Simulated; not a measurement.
How the smallest direct gap on the k points sampled of antifluorite Na2Se moves with the method

No measured gap is used here.

| level (code) | value (eV) | cell (Å³/atom) |
|---|---|---|
| LDA | 2.04 | 24.44 |
| PBEsol | 2.00 | 25.88 |
| r²SCAN | 2.66 | 26.00 |
| r²SCAN+rVV10 | 2.63 | 25.64 |
| G0W0@PBEsol | [?] | 26.31 |

Task: Complete the blanks.

Result: 
- G0W0@PBEsol, value (eV): 3.61

Computed values are for a static lattice. Levels without +SOC have no spin–orbit coupling; where heavier elements are present it shifts gaps, mostly down, and can invert bands.  Values are at the level's own relaxed cell; G0W0@PBEsol at the measured cell. Cutoffs differ between the levels. The program's density-functional and Hartree–Fock values are scalar-relativistic unless marked +SOC, with PAW data made under PBE.
